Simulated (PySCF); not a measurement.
# C5H7F: spin-spin couplings at several levels of theory, part 3 of 4

PySCF 2.14.0. Atoms count from 0. Earlier steps stand in the parts before.

### Step 8. Indirect couplings: B97-2/pcJ-1

Job settings and geometry (Å):

```
{"job": {"kind": "j", "xc": "B97-2", "basis": "pcJ-1"}, "charge": 0, "multiplicity": 1}
F      0.924373    -2.183676    -0.315221
C      0.681361    -0.969529     0.296185
C      1.251332     0.183299    -0.475675
C      0.366420     1.177495    -0.587267
C     -0.943661     0.844805     0.069014
C     -0.817495    -0.661014     0.349526
H      1.137885    -1.034809     1.302605
H      2.281685     0.190648    -0.837801
H      0.564220     2.140956    -1.064435
H     -1.812484     1.097180    -0.560757
H     -1.064816     1.425492     1.001460
H     -1.294740    -0.979701     1.286535
H     -1.273566    -1.236499    -0.471118
```

Method: B97-2/pcJ-1 indirect spin-spin coupling, non-relativistic, gas phase.

Log:

```text
coarse grid: 10856 points
cycle   1  E = -294.3862611824  dE =  6.700e-01  |g| = 5.468e-01  |ddm| = 2.889e+00
cycle   2  E = -294.3570331968  dE =  2.923e-02  |g| = 7.290e-01  |ddm| = 9.253e-01
cycle   3  E = -294.4408224888  dE = -8.379e-02  |g| = 6.356e-02  |ddm| = 5.377e-01
cycle   4  E = -294.4412977674  dE = -4.753e-04  |g| = 3.926e-02  |ddm| = 7.140e-02
cycle   5  E = -294.4416265766  dE = -3.288e-04  |g| = 5.416e-03  |ddm| = 3.334e-02
cycle   6  E = -294.4416299014  dE = -3.325e-06  |g| = 3.476e-03  |ddm| = 6.314e-03
cycle   7  E = -294.4416329149  dE = -3.013e-06  |g| = 4.890e-04  |ddm| = 2.961e-03
final grid: 105248 points
cycle   8  E = -294.4746143365  dE = -1.502e-04  |g| = 7.715e-03  |ddm| = 2.405e-02
cycle   9  E = -294.4746080159  dE =  6.321e-06  |g| = 9.721e-03  |ddm| = 9.734e-03
cycle  10  E = -294.4746205729  dE = -1.256e-05  |g| = 1.029e-03  |ddm| = 6.752e-03
cycle  11  E = -294.4746206960  dE = -1.231e-07  |g| = 5.213e-04  |ddm| = 1.017e-03
cycle  12  E = -294.4746207612  dE = -6.519e-08  |g| = 1.030e-04  |ddm| = 4.783e-04
cycle  13  E = -294.4746207636  dE = -2.371e-09  |g| = 3.203e-05  |ddm| = 1.016e-04
cycle  14  E = -294.4746207639  dE = -2.465e-10  |g| = 4.012e-06  |ddm| = 2.499e-05
converged SCF energy = -294.4746207639

Indirect spin-spin couplings (Hz)
  i      j    bonds     total        FC       PSO       DSO        SD
  0 F    1 C    1   -224.295  -268.101    23.164     0.850    19.792
  0 F    2 C    2     16.438    18.325    -2.865    -0.011     0.989
  0 F    3 C    3      9.582    10.399     0.085    -0.309    -0.592
  0 F    4 C    3      2.146     3.472    -1.099    -0.291     0.064
  0 F    5 C    2     15.803    15.899    -1.296    -0.028     1.229
  0 F    6 H    2     56.575    52.246     8.804    -0.940    -3.535
  0 F    7 H    3      3.234     2.233     1.190    -0.379     0.190
  0 F    8 H    4     -2.571    -3.138     1.469    -1.448     0.547
  0 F    9 H    4      1.813     2.051     1.076    -1.156    -0.158
  0 F   10 H    4     14.452    15.049     0.949    -1.462    -0.085
  0 F   11 H    3      1.143     0.552     1.683    -0.970    -0.121
  0 F   12 H    3     30.436    30.626     0.029     0.614    -0.834
  1 C    2 C    1     45.999    47.369    -1.662     0.292         -
  1 C    3 C    2      8.928     9.108    -0.211     0.031         -
  1 C    4 C    2      5.754     5.921    -0.218     0.051         -
  1 C    5 C    1     36.263    36.977    -0.999     0.285         -
  1 C    6 H    1    141.874   141.167    -0.554     1.261         -
  1 C    7 H    2      4.111     4.273     0.009    -0.171         -
  1 C    8 H    3     11.287    11.339     0.390    -0.442         -
  1 C    9 H    3      4.866     4.905     0.303    -0.342         -
  1 C   10 H    3     -1.113    -1.100     0.086    -0.099         -
  1 C   11 H    2     -1.315    -1.126    -0.181    -0.009         -
  1 C   12 H    2     -8.041    -8.025    -0.115     0.100         -
  2 C    3 C    1     71.117    80.426    -9.520     0.211         -
  2 C    4 C    2      3.282     3.567    -0.282    -0.003         -
  2 C    5 C    2      5.320     5.465    -0.176     0.031         -
  2 C    6 H    2     -3.276    -3.187    -0.053    -0.037         -
  2 C    7 H    1    159.937   159.046     0.003     0.888         -
  2 C    8 H    2      2.617     4.228    -1.150    -0.462         -
  2 C    9 H    3      6.718     6.884     0.268    -0.433         -
  2 C   10 H    3      6.516     6.731     0.089    -0.304         -
  2 C   11 H    3      6.702     6.849     0.289    -0.437         -
  2 C   12 H    3     -0.259    -0.153     0.042    -0.148         -
  3 C    4 C    1     37.537    38.760    -1.443     0.220         -
  3 C    5 C    2      1.964     2.072    -0.137     0.029         -
  3 C    6 H    3      5.668     5.882     0.073    -0.287         -
  3 C    7 H    2      3.101     4.688    -1.103    -0.484         -
  3 C    8 H    1    156.662   155.879    -0.016     0.800         -
  3 C    9 H    2     -5.985    -5.846     0.007    -0.146         -
  3 C   10 H    2     -8.443    -8.461     0.123    -0.104         -
  3 C   11 H    3      6.041     6.185     0.291    -0.435         -
  3 C   12 H    3      0.509     0.602     0.064    -0.157         -
  4 C    5 C    1     32.748    32.711    -0.188     0.225         -
  4 C    6 H    3     -0.586    -0.537     0.136    -0.185         -
  4 C    7 H    3     10.674    10.738     0.453    -0.517         -
  4 C    8 H    2      6.756     6.905     0.169    -0.318         -
  4 C    9 H    1    125.451   123.835     0.787     0.829         -
  4 C   10 H    1    121.882   120.173     0.858     0.851         -
  4 C   11 H    2     -0.691    -0.698     0.165    -0.157         -
  4 C   12 H    2     -4.614    -4.626     0.087    -0.075         -
  5 C    6 H    2      1.566     1.711    -0.068    -0.077         -
  5 C    7 H    3      5.620     5.660     0.444    -0.484         -
  5 C    8 H    3      5.746     5.759     0.458    -0.470         -
  5 C    9 H    2     -2.829    -2.854     0.164    -0.138         -
  5 C   10 H    2     -1.540    -1.527     0.098    -0.111         -
  5 C   11 H    1    126.812   125.193     0.728     0.892         -
  5 C   12 H    1    119.736   118.137     0.627     0.972         -
  6 H    7 H    3      1.996     2.053     0.840    -0.897         -
  6 H    8 H    4     -2.232    -2.093     1.567    -1.706         -
  6 H    9 H    4      3.104     3.188     1.821    -1.905         -
  6 H   10 H    4      3.306     3.387     0.112    -0.193         -
  6 H   11 H    3      7.470     7.511    -0.375     0.335         -
  6 H   12 H    3      6.987     7.115     2.317    -2.446         -
  7 H    8 H    3      5.849     6.206     0.541    -0.898         -
  7 H    9 H    4     -2.206    -2.078     1.761    -1.890         -
  7 H   10 H    4     -3.286    -3.138     1.610    -1.757         -
  8 H    9 H    3      3.149     3.229     0.631    -0.712         -
  8 H   10 H    3      2.325     2.413     0.997    -1.084         -
  8 H   11 H    4      0.158     0.254     1.859    -1.955         -
  8 H   12 H    4     -0.266    -0.161     1.442    -1.546         -
  9 H   10 H    2    -17.357   -17.498     2.192    -2.051         -
  9 H   11 H    3      0.591     0.710     1.316    -1.435         -
  9 H   12 H    3      9.568     9.619    -0.393     0.342         -
 10 H   11 H    3      7.775     7.835    -0.219     0.159         -
 10 H   12 H    3      8.590     8.675     2.323    -2.408         -
 11 H   12 H    2    -13.138   -13.304     2.108    -1.942         -
```

Run time: 39 s. Hardware: 1 thread of Arm Neoverse V2, shared host; peak memory 1.1 GiB.

This run: J(F0,C1) -224.3 Hz, J(C2,H7) 159.9 Hz, J(C3,H8) 156.7 Hz.

### Step 9. Indirect couplings: CAM-B3LYP/pcJ-1

The job, as its differences from that of step 8:

```diff
@@ -1,2 +1,2 @@
-{"job": {"kind": "j", "xc": "B97-2", "basis": "pcJ-1"}, "charge": 0, "multiplicity": 1}
+{"job": {"kind": "j", "xc": "CAM-B3LYP", "basis": "pcJ-1"}, "charge": 0, "multiplicity": 1}
 F      0.924373    -2.183676    -0.315221
```

Level: CAM-B3LYP/pcJ-1 indirect spin-spin coupling, non-relativistic, gas phase.

Log:

```text
coarse grid: 10856 points
cycle   1  E = -294.3299284441  dE =  8.678e-01  |g| = 5.383e-01  |ddm| = 2.884e+00
cycle   2  E = -294.3269253849  dE =  3.003e-03  |g| = 6.305e-01  |ddm| = 7.614e-01
cycle   3  E = -294.3819135099  dE = -5.499e-02  |g| = 5.304e-02  |ddm| = 3.998e-01
cycle   4  E = -294.3822916960  dE = -3.782e-04  |g| = 2.936e-02  |ddm| = 5.471e-02
cycle   5  E = -294.3824791610  dE = -1.875e-04  |g| = 4.234e-03  |ddm| = 2.514e-02
cycle   6  E = -294.3824829583  dE = -3.797e-06  |g| = 1.336e-03  |ddm| = 4.553e-03
final grid: 105248 points
cycle   7  E = -294.4367569558  dE = -1.199e-04  |g| = 4.854e-03  |ddm| = 1.227e-02
cycle   8  E = -294.4367558065  dE =  1.149e-06  |g| = 5.421e-03  |ddm| = 6.578e-03
cycle   9  E = -294.4367609336  dE = -5.127e-06  |g| = 5.458e-04  |ddm| = 3.441e-03
cycle  10  E = -294.4367609646  dE = -3.097e-08  |g| = 2.738e-04  |ddm| = 4.921e-04
cycle  11  E = -294.4367609803  dE = -1.570e-08  |g| = 2.314e-05  |ddm| = 1.950e-04
cycle  12  E = -294.4367609804  dE = -8.890e-11  |g| = 1.848e-05  |ddm| = 3.701e-05
converged SCF energy = -294.4367609804

Indirect spin-spin couplings (Hz)
  i      j    bonds     total        FC       PSO       DSO        SD
  0 F    1 C    1   -219.682  -269.799    27.085     0.850    22.181
  0 F    2 C    2     19.756    21.321    -2.647    -0.011     1.094
  0 F    3 C    3      8.718     9.709     0.051    -0.310    -0.732
  0 F    4 C    3      2.182     3.530    -1.107    -0.291     0.051
  0 F    5 C    2     18.451    18.672    -1.439    -0.029     1.246
  0 F    6 H    2     62.719    58.678     8.764    -0.941    -3.783
  0 F    7 H    3      4.363     3.251     1.240    -0.378     0.250
  0 F    8 H    4     -2.982    -3.607     1.505    -1.448     0.568
  0 F    9 H    4      2.850     3.073     1.089    -1.156    -0.157
  0 F   10 H    4     15.788    16.371     0.960    -1.461    -0.081
  0 F   11 H    3      0.996     0.415     1.681    -0.970    -0.130
  0 F   12 H    3     32.285    32.515     0.012     0.615    -0.856
  1 C    2 C    1     48.387    49.728    -1.631     0.290         -
  1 C    3 C    2      9.196     9.381    -0.215     0.031         -
  1 C    4 C    2      6.076     6.252    -0.227     0.051         -
  1 C    5 C    1     38.478    39.169    -0.975     0.284         -
  1 C    6 H    1    154.389   153.646    -0.508     1.251         -
  1 C    7 H    2      4.571     4.725     0.018    -0.172         -
  1 C    8 H    3     11.762    11.809     0.396    -0.443         -
  1 C    9 H    3      5.102     5.140     0.304    -0.343         -
  1 C   10 H    3     -1.322    -1.312     0.089    -0.100         -
  1 C   11 H    2     -1.400    -1.200    -0.191    -0.010         -
  1 C   12 H    2     -8.319    -8.315    -0.103     0.099         -
  2 C    3 C    1     73.004    83.169   -10.373     0.208         -
  2 C    4 C    2      3.262     3.554    -0.289    -0.003         -
  2 C    5 C    2      5.296     5.448    -0.183     0.031         -
  2 C    6 H    2     -3.282    -3.190    -0.055    -0.037         -
  2 C    7 H    1    173.453   172.584    -0.013     0.882         -
  2 C    8 H    2      3.351     5.023    -1.209    -0.464         -
  2 C    9 H    3      6.674     6.845     0.263    -0.434         -
  2 C   10 H    3      6.078     6.300     0.082    -0.304         -
  2 C   11 H    3      7.055     7.207     0.285    -0.437         -
  2 C   12 H    3     -0.214    -0.100     0.035    -0.148         -
  3 C    4 C    1     39.338    40.503    -1.384     0.219         -
  3 C    5 C    2      1.930     2.047    -0.145     0.028         -
  3 C    6 H    3      5.215     5.441     0.062    -0.288         -
  3 C    7 H    2      3.847     5.498    -1.165    -0.486         -
  3 C    8 H    1    169.619   168.869    -0.042     0.793         -
  3 C    9 H    2     -6.100    -5.963     0.009    -0.146         -
  3 C   10 H    2     -8.557    -8.578     0.125    -0.105         -
  3 C   11 H    3      6.389     6.539     0.285    -0.436         -
  3 C   12 H    3      0.493     0.591     0.059    -0.157         -
  4 C    5 C    1     34.516    34.373    -0.081     0.224         -
  4 C    6 H    3     -0.820    -0.774     0.138    -0.185         -
  4 C    7 H    3     11.230    11.284     0.462    -0.517         -
  4 C    8 H    2      7.307     7.450     0.176    -0.319         -
  4 C    9 H    1    136.771   135.091     0.858     0.823         -
  4 C   10 H    1    133.041   131.259     0.938     0.844         -
  4 C   11 H    2     -0.751    -0.760     0.167    -0.158         -
  4 C   12 H    2     -5.020    -5.033     0.088    -0.075         -
  5 C    6 H    2      1.515     1.664    -0.072    -0.077         -
  5 C    7 H    3      5.852     5.891     0.446    -0.485         -
  5 C    8 H    3      6.023     6.034     0.459    -0.471         -
  5 C    9 H    2     -3.097    -3.123     0.166    -0.139         -
  5 C   10 H    2     -1.722    -1.710     0.099    -0.112         -
  5 C   11 H    1    137.833   136.155     0.792     0.886         -
  5 C   12 H    1    130.881   129.220     0.695     0.965         -
  6 H    7 H    3      2.570     2.626     0.840    -0.896         -
  6 H    8 H    4     -2.747    -2.605     1.564    -1.707         -
  6 H    9 H    4      3.517     3.603     1.820    -1.906         -
  6 H   10 H    4      4.109     4.190     0.112    -0.193         -
  6 H   11 H    3      8.531     8.570    -0.374     0.335         -
  6 H   12 H    3      7.979     8.109     2.318    -2.448         -
  7 H    8 H    3      7.131     7.488     0.541    -0.897         -
  7 H    9 H    4     -2.685    -2.555     1.759    -1.890         -
  7 H   10 H    4     -4.011    -3.861     1.607    -1.757         -
  8 H    9 H    3      3.870     3.950     0.631    -0.711         -
  8 H   10 H    3      3.069     3.159     0.994    -1.084         -
  8 H   11 H    4      0.166     0.264     1.858    -1.955         -
  8 H   12 H    4     -0.322    -0.215     1.439    -1.546         -
  9 H   10 H    2    -20.093   -20.224     2.185    -2.053         -
  9 H   11 H    3      0.754     0.877     1.312    -1.435         -
  9 H   12 H    3     11.006    11.057    -0.393     0.343         -
 10 H   11 H    3      8.979     9.039    -0.219     0.159         -
 10 H   12 H    3     10.049    10.137     2.322    -2.410         -
 11 H   12 H    2    -14.796   -14.953     2.100    -1.944         -
```

It took 55 s on 1 thread of Arm Neoverse V2, shared host; peak memory 1.2 GiB.

Key values: J(F0,C1) -219.7 Hz, J(C2,H7) 173.5 Hz, J(C3,H8) 169.6 Hz.

### Step 10. Spin-spin couplings: BHandHLYP/pcJ-1

The job, as its differences from that of step 9:

```diff
@@ -1,2 +1,2 @@
-{"job": {"kind": "j", "xc": "CAM-B3LYP", "basis": "pcJ-1"}, "charge": 0, "multiplicity": 1}
+{"job": {"kind": "j", "xc": "BHandHLYP", "basis": "pcJ-1"}, "charge": 0, "multiplicity": 1}
 F      0.924373    -2.183676    -0.315221
```

Level: BHandHLYP/pcJ-1 indirect spin-spin coupling, non-relativistic, gas phase.

Log:

```text
coarse grid: 10856 points
cycle   1  E = -294.3181293050  dE =  8.920e-01  |g| = 5.163e-01  |ddm| = 2.851e+00
cycle   2  E = -294.3317355845  dE = -1.361e-02  |g| = 5.223e-01  |ddm| = 6.719e-01
cycle   3  E = -294.3703916891  dE = -3.866e-02  |g| = 4.923e-02  |ddm| = 3.426e-01
cycle   4  E = -294.3707414462  dE = -3.498e-04  |g| = 2.574e-02  |ddm| = 5.154e-02
cycle   5  E = -294.3708894761  dE = -1.480e-04  |g| = 4.314e-03  |ddm| = 2.270e-02
cycle   6  E = -294.3708932747  dE = -3.799e-06  |g| = 1.352e-03  |ddm| = 4.192e-03
final grid: 105248 points
cycle   7  E = -294.4060753123  dE = -5.544e-05  |g| = 3.508e-03  |ddm| = 1.120e-02
cycle   8  E = -294.4060749182  dE =  3.941e-07  |g| = 3.884e-03  |ddm| = 5.188e-03
cycle   9  E = -294.4060778541  dE = -2.936e-06  |g| = 2.790e-04  |ddm| = 2.571e-03
cycle  10  E = -294.4060778633  dE = -9.143e-09  |g| = 1.877e-04  |ddm| = 3.337e-04
cycle  11  E = -294.4060778716  dE = -8.303e-09  |g| = 2.593e-05  |ddm| = 1.497e-04
cycle  12  E = -294.4060778717  dE = -1.253e-10  |g| = 1.271e-05  |ddm| = 3.036e-05
converged SCF energy = -294.4060778717

Indirect spin-spin couplings (Hz)
  i      j    bonds     total        FC       PSO       DSO        SD
  0 F    1 C    1   -194.750  -243.676    26.024     0.851    22.052
  0 F    2 C    2     21.272    22.687    -2.431    -0.011     1.027
  0 F    3 C    3     14.417    15.423     0.103    -0.309    -0.799
  0 F    4 C    3      2.407     3.683    -1.034    -0.291     0.049
  0 F    5 C    2     23.681    23.897    -1.409    -0.028     1.222
  0 F    6 H    2     67.780    64.144     8.535    -0.949    -3.950
  0 F    7 H    3      5.536     4.336     1.243    -0.382     0.340
  0 F    8 H    4     -4.677    -5.380     1.511    -1.449     0.642
  0 F    9 H    4      3.906     4.138     1.099    -1.157    -0.175
  0 F   10 H    4     17.843    18.410     0.981    -1.462    -0.086
  0 F   11 H    3      0.654     0.093     1.662    -0.972    -0.129
  0 F   12 H    3     31.414    31.691     0.022     0.612    -0.911
  1 C    2 C    1     58.655    59.982    -1.616     0.289         -
  1 C    3 C    2      6.944     7.137    -0.224     0.031         -
  1 C    4 C    2      5.684     5.851    -0.218     0.051         -
  1 C    5 C    1     47.458    48.133    -0.958     0.283         -
  1 C    6 H    1    169.591   168.842    -0.491     1.239         -
  1 C    7 H    2      3.470     3.617     0.026    -0.173         -
  1 C    8 H    3     13.185    13.233     0.395    -0.443         -
  1 C    9 H    3      5.133     5.171     0.305    -0.343         -
  1 C   10 H    3     -2.181    -2.169     0.088    -0.100         -
  1 C   11 H    2     -2.995    -2.807    -0.177    -0.011         -
  1 C   12 H    2    -10.289   -10.288    -0.099     0.097         -
  2 C    3 C    1     86.423    96.474   -10.258     0.207         -
  2 C    4 C    2      0.980     1.259    -0.275    -0.003         -
  2 C    5 C    2      4.293     4.442    -0.179     0.031         -
  2 C    6 H    2     -7.042    -6.952    -0.051    -0.039         -
  2 C    7 H    1    189.226   188.397    -0.040     0.870         -
  2 C    8 H    2     -0.571     1.100    -1.206    -0.466         -
  2 C    9 H    3      9.465     9.631     0.268    -0.434         -
  2 C   10 H    3     10.402    10.621     0.086    -0.305         -
  2 C   11 H    3      7.445     7.598     0.285    -0.438         -
  2 C   12 H    3     -0.212    -0.097     0.034    -0.149         -
  3 C    4 C    1     48.901    50.084    -1.401     0.218         -
  3 C    5 C    2      1.086     1.201    -0.143     0.028         -
  3 C    6 H    3      8.291     8.517     0.063    -0.288         -
  3 C    7 H    2     -0.094     1.553    -1.158    -0.488         -
  3 C    8 H    1    185.477   184.777    -0.080     0.780         -
  3 C    9 H    2     -9.744    -9.612     0.016    -0.148         -
  3 C   10 H    2    -13.610   -13.631     0.128    -0.107         -
  3 C   11 H    3      6.836     6.987     0.285    -0.436         -
  3 C   12 H    3      0.778     0.878     0.058    -0.158         -
  4 C    5 C    1     42.749    42.661    -0.136     0.223         -
  4 C    6 H    3     -1.343    -1.296     0.140    -0.186         -
  4 C    7 H    3     12.490    12.543     0.464    -0.517         -
  4 C    8 H    2      6.074     6.215     0.179    -0.320         -
  4 C    9 H    1    150.317   148.684     0.818     0.815         -
  4 C   10 H    1    146.447   144.714     0.896     0.837         -
  4 C   11 H    2     -2.161    -2.166     0.165    -0.160         -
  4 C   12 H    2     -6.807    -6.818     0.087    -0.077         -
  5 C    6 H    2      0.083     0.225    -0.063    -0.079         -
  5 C    7 H    3      6.227     6.265     0.448    -0.485         -
  5 C    8 H    3      6.390     6.402     0.460    -0.471         -
  5 C    9 H    2     -4.644    -4.666     0.163    -0.141         -
  5 C   10 H    2     -3.212    -3.197     0.099    -0.113         -
  5 C   11 H    1    150.619   148.986     0.755     0.878         -
  5 C   12 H    1    143.759   142.139     0.663     0.958         -
  6 H    7 H    3      3.744     3.802     0.846    -0.904         -
  6 H    8 H    4     -3.999    -3.854     1.565    -1.710         -
  6 H    9 H    4      4.314     4.402     1.821    -1.909         -
  6 H   10 H    4      5.241     5.324     0.114    -0.197         -
  6 H   11 H    3      8.872     8.910    -0.366     0.327         -
  6 H   12 H    3      8.481     8.611     2.323    -2.453         -
  7 H    8 H    3      8.640     8.998     0.547    -0.905         -
  7 H    9 H    4     -3.840    -3.708     1.761    -1.893         -
  7 H   10 H    4     -5.856    -5.704     1.609    -1.761         -
  8 H    9 H    3      4.942     5.022     0.639    -0.718         -
  8 H   10 H    3      4.761     4.852     1.000    -1.091         -
  8 H   11 H    4      0.152     0.251     1.859    -1.958         -
  8 H   12 H    4     -0.401    -0.292     1.440    -1.550         -
  9 H   10 H    2    -23.995   -24.114     2.191    -2.072         -
  9 H   11 H    3      1.073     1.198     1.316    -1.441         -
  9 H   12 H    3     11.723    11.776    -0.387     0.335         -
 10 H   11 H    3      9.436     9.497    -0.213     0.152         -
 10 H   12 H    3     10.961    11.051     2.325    -2.416         -
 11 H   12 H    2    -17.826   -17.969     2.105    -1.962         -
```

It took 44 s on 1 thread of Arm Neoverse V2, shared host; peak memory 0.92 GiB.

This run: J(F0,C1) -194.8 Hz, J(C2,H7) 189.2 Hz, J(C3,H8) 185.5 Hz.

(Continued in part 4 of 4.)
